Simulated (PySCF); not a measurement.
C3H4FNO.
SMILES: `CO[C@H](F)C#N`

The calculation used MP2 and CCSD/aug-cc-pVDZ in PySCF, restricted Hartree–Fock reference, frozen core, non-relativistic, gas phase, PBE0-D3(BJ)/def2-SVP geometry.

E(HF) = -344.69388 Eh.

How large is the problem?

174 basis functions and 46 electrons; 6 orbitals frozen, which leaves o = 17 correlated occupied and v = 151 virtual orbitals. That is o·v = 2567 singles and o·v(o·v + 1)/2 = 3296028 distinct closed-shell doubles amplitudes before symmetry; the costliest CCSD step grows as o²v⁴ = 1.5 × 10^11.

What are the MP2 and CCSD correlation energies?

MP2 -0.9723 Eh and CCSD -1.0029 Eh, which gives totals of -345.66617 and -345.69680 Eh. That is 0.803 eV for each correlated electron at CCSD (2633 kJ/mol in all, 0.290 % of the total energy); MP2 gives 96.9 % of the CCSD value.

What is the T1 diagnostic?

0.0137, below the customary warning level of 0.02. It is the norm of the spatial-orbital singles amplitudes over the root of the number of correlated electrons, so the norm is 0.080.

How does correlation change the dipole moment?

HF gives 4.82 D and CCSD (unrelaxed density) 4.39 D, a change of -0.43 D.

Connected triples and the basis-set limit are missing.

Conformer computed: `[CH3:1][O:2][C@H:3]([F:4])[C:5]#[N:6]`: C1–O2–C3–F4 -71°.

One conformer stands for the species.

The PySCF run behind this (10 atoms in its input) took 12 min of wall time on one thread of Arm Neoverse V1, with a peak memory of 3.1 GiB. The host was shared with other jobs, which can slow a run.
